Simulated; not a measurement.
The same path of AlClH$_{2}$ (4 atoms, charge 0, multiplicity 1) was run twice with different band settings. Lost on the way: Al1–Cl2, Al1–H3. Made: Cl2–H3.

Method: RKS r2SCANh-D4/cc-pVDZ.

Relaxed end points:

```xyz
4
Properties=species:S:1:pos:R:3
Al 0.457 0.000 0.108
Cl 0.822 0.000 2.207
H 1.721 0.000 -0.838
H -1.053 0.000 -0.352
```

```xyz
4
Properties=species:S:1:pos:R:3
Al 0.040 0.000 -0.938
Cl 1.715 0.000 1.968
H 1.762 0.000 0.640
H -1.570 0.000 -0.546
```

Common settings: movable images 9; climbing image yes; optimiser quadratic models (default); start path through a guess of the saddle point; force threshold 0.05 eV/Å; iteration limit 60; end points relaxed.

| run | spring |
| --- | --- |
| 1 | 5.0 eV/Å² |
| 2 | 2.0 to 10.0 eV/Å², energy-weighted |

(1) What does each run give, and how far can it be trusted?

## Answers

(1) Run 1: converged after 7 iterations, highest image 2.950 eV above the first end. A vibrational analysis at the climbing image gives one clearly imaginary mode, 620i cm⁻¹: a first-order saddle point.
Run 2: converged after 10 iterations, highest image 2.950 eV above the first end. Neighbouring images differ by up to 1.2 eV, so the band resolves the path poorly. Another band between the same ends (9 images) ends at a top of the same energy, where a vibrational analysis finds 1 clearly imaginary mode.
The orbitals stay closed-shell, which can raise the energy where a bond breaks towards radicals; this wasn't checked here.

Wall time of the runs: r2SCANh-D4/cc-pVDZ relaxation (2 runs, 4 atoms), 5.5 to 9.3 s each; r2SCANh-D4/cc-pVDZ vibrational analysis, 10 s; r2SCANh-D4/cc-pVDZ path search (2 runs, 4 atoms), 62 to 85 s each. They ran on one thread of Intel Xeon 6975P-C (Granite Rapids). Each time covers all that its run computed. The hosts were shared, and the program was a development build.
